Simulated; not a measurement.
Born–Oppenheimer molecular dynamics of CH₆Al (8 atoms, charge 0, multiplicity 2). It starts at the highest image of a converged band, a first-order saddle point between two minima.

The calculation used UHF/def2-SVP.

```yaml
ensemble: NVE (velocity Verlet)
time_step: 0.5 fs
steps_asked: 200
starting_velocities_drawn_for: 100 K
seed: 6917
```

First frame:

```xyz
8
Properties=species:S:1:pos:R:3
Al -0.008 0.096 0.009
H 0.041 -0.166 1.760
H 1.341 0.453 -0.746
C -1.708 -0.013 -0.982
H -2.497 -0.533 -0.431
H -2.077 0.996 -1.201
H -1.578 -0.514 -1.947
H 0.051 -0.320 2.842
```

(1) What does the run give?

(2) What happens to the structure?

(3) How do temperature and energy run in time?

Answers

(1) The run went to its last step.

| Quantity | Value |
| --- | --- |
| steps done | 200 |
| time covered | 100 fs |
| mean temperature over the second half | 1308 K |
| spread of the potential energy over the second half | 8.4 meV per atom |
| mean potential energy of the second half above the start | -117.2 meV per atom |

The conserved energy stayed within 0.77 meV per atom of its start (net change -0.47 meV per atom), so the integration is sound. The kinetic energy rose, since the run started high on the potential surface and went downhill. It ends in pieces (CH4Al + H2), so much of that is their flight and rotation, not heat. A run of 0.1 ps of so small a system gives no equilibrium averages.

(2) Between its relaxed ends the band would form H2–H8 and break Al1–H2. These pairs go: H2–H8 1.09 → 0.69 Å, Al1–H2 1.77 → 9.55 Å. In the last frame they stand as after the step (other bonds may differ from the relaxed reactants and products). It ends as CH4Al + H2. Pairs count as bonded within 1.25 times the sum of covalent radii (0.12 Å more for H–H). This is one draw of velocities; another would differ in detail.

(3) 
```csv
time (fs),T (K),potential energy less start (eV),conserved less start (meV/atom)
0,100,0.000,0.00
3,39,0.048,0.11
6,68,0.025,0.01
9,43,0.045,0.07
12,55,0.036,0.09
15,150,-0.038,0.09
18,303,-0.159,-0.22
21,606,-0.396,-0.44
24,610,-0.393,0.25
27,891,-0.614,-0.03
30,1111,-0.785,-0.17
33,1260,-0.903,-0.40
36,1311,-0.944,-0.57
39,1161,-0.820,0.32
42,1227,-0.871,0.36
45,1272,-0.909,0.05
48,1426,-1.034,-0.66
51,1417,-1.028,-0.74
54,1229,-0.874,0.20
57,1200,-0.848,0.62
60,1229,-0.874,0.22
63,1434,-1.041,-0.74
66,1424,-1.032,-0.61
69,1292,-0.925,0.01
72,1221,-0.867,0.34
75,1190,-0.843,0.29
78,1354,-0.977,-0.53
81,1385,-1.000,-0.38
84,1358,-0.977,-0.21
87,1308,-0.938,-0.19
90,1190,-0.843,0.31
93,1274,-0.911,-0.03
96,1333,-0.958,-0.14
99,1404,-1.015,-0.47
```

The run took 88 s on 1 thread of Arm Neoverse V2, with other jobs on the host, peak memory 0.11 GiB.
